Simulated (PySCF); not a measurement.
Gas-phase reaction: 4 C3H4 (cyclic) = 2 C5H6 (cyclopentadiene) + C2H4

Energies from PySCF, thermal terms from the rigid-rotor harmonic-oscillator model, ideal gas at 1 bar. 'Table' is the NASA 1993 thermochemical table (part measured, part estimated). † marks an energy on the PBE0/def2-TZVP geometry and frequencies; other levels use their own. CCSD(T) freezes the core. 6-31G* has spherical d functions here. All species are closed-shell singlets. CCSD(T) isn't extrapolated to the basis-set limit. The harmonic model lacks anharmonicity and excited electronic states, which grow with temperature; levels with a mode under 35 cm⁻¹ are left out. The table's entry may be an old estimate for C3H4 (cyclic), C5H6 (cyclopentadiene) (not checked at source).

```
level              ΔH°(298 K), kJ  minus table  ΔG°(1200 K), kJ
-----------------  --------------  -----------  ---------------
table                      -787.3            -           -534.0
CCSD(T)/def2-SVP†          -799.8        -12.5           -551.5
HF/6-31G*                  -823.7        -36.4           -574.4
HF/def2-TZVP†              -810.5        -23.2           -562.2
M06-2X/def2-TZVP†          -739.9         47.4           -491.6
PBE/def2-TZVP†             -774.6         12.7           -526.3
PBE0/def2-TZVP             -793.9         -6.6           -545.6
r2SCAN/def2-TZVP†          -807.2        -19.9           -558.9
LDA/def2-TZVP†             -839.8        -52.5           -591.6
```
